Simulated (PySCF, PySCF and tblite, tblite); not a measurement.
# propargylamine (C₃H₅N): a path driven as pyramidal inversion, and NMR exchange

An exercise on one series of results from a longer session: the logs are not shown, and one member is left open.

Programs: PySCF 2.14.0 with density-fitted response routines of our own, and tblite 0.8.0. All values are computed, except where a source is named. Atoms count from 0 throughout.

## The starting structure

9 atoms, charge 0, multiplicity 1; geometry from: force field or distance geometry start.

Bonds of the start (Å): C0–C1 1.20, C0–H4 1.07, C1–C2 1.47, C2–H5 1.11, C2–H6 1.08, C2–N3 1.45, N3–H7 1.03, N3–H8 1.01.

Set-up of the first run:

The job: settings as JSON, then the geometry in Å.

```
{"job": {"xc": "GFN2-xTB", "basis": "xTB", "kind": "relax"}, "charge": 0, "multiplicity": 1}
C      0.353300     3.432300     0.761800
C      0.047300     2.289200     0.569000
C     -0.296900     0.877300     0.359200
N     -1.293400     0.463200     1.330000
H      0.603700     4.454000     0.932500
H     -0.721600     0.746300    -0.652700
H      0.581200     0.246800     0.430600
H     -0.901800     0.612000     2.274400
H     -2.097500     1.067500     1.272600
```

Command:

```sh
> OMP_NUM_THREADS=1 python ens_run.py task.json out
```

One launch serves the whole session.

Among the steps run: GFN2-xTB relaxation, start minimum; Relaxed scan, inversion; Nudged elastic band, leg 1; Saddle search, leg 1; DFT refinement, start: PBE0-D3(BJ)/def2-SVP; Shieldings, start: PBE0/pcSseg-2; Shieldings, saddle of leg 1: PBE0/pcSseg-2; Shieldings, end: PBE0/pcSseg-2; Barriers, rates and exchange; Shieldings, start: PBE0/aug-cc-pVDZ; Single-point energy, saddle of leg 1: PBE0/aug-cc-pVDZ; Shieldings, end: PBE0/aug-cc-pVDZ; Second level: PBE0/aug-cc-pVDZ + D3(BJ).

One table of the session follows, with a row left open; its other results are not shown here.

It belongs to the step «Second level: PBE0/aug-cc-pVDZ + D3(BJ)». Barriers by level (kcal/mol; entropies in cal/(mol K)). Zero-point and thermal terms come from xTB in every row. ΔG‡ leaves symmetry out; the rate counts equivalent paths (a factor of 2); effective ΔG‡, where given, is the barrier that would give that rate by Eyring's equation alone:

| level | ΔE‡ | with zero-point | ΔH‡ | ΔG‡ (298 K) | ΔE of reaction |
| --- | --- | --- | --- | --- | --- |
| GFN2-xTB | 6.77 | 5.35 | 5.53 | 5.05 | 2.14 |
| PBE0-D3(BJ)/def2-SVP | 6.12 | 4.70 | 4.88 | 4.40 | 2.38 |
| PBE0/pcSseg-2 + D3(BJ) | 5.59 | 4.17 | 4.34 | 3.87 | 1.84 |
| PBE0/aug-cc-pVDZ + D3(BJ) | ? | ? | ? | ? | ? |

Q: Estimate the row for PBE0/aug-cc-pVDZ + D3(BJ) from the others.

As computed: ΔE‡: 5.97; with zero-point: 4.55; ΔH‡: 4.73; ΔG‡ (298 K): 4.25; ΔE of reaction: 1.70. In the column «ΔE‡» it lies between PBE0/pcSseg-2 + D3(BJ) (5.59) and PBE0-D3(BJ)/def2-SVP (6.12).

Limits of these values: The moving atom is hydrogen and the barrier is narrow, so tunnelling, which is left out, should speed the exchange.

Time and hardware: 15 timed runs behind this (inputs of 9 atoms), on one thread of Intel Xeon Platinum 8488C. Among them: PBE0/aug-cc-pVDZ NMR shielding in PySCF (2 runs), 7.4 to 7.7 s each; PBE0/pcSseg-2 NMR shielding in PySCF (3 runs), 15 to 16 s each. Each time covers all that its run computed. The hosts were shared with other jobs, which can slow a run.
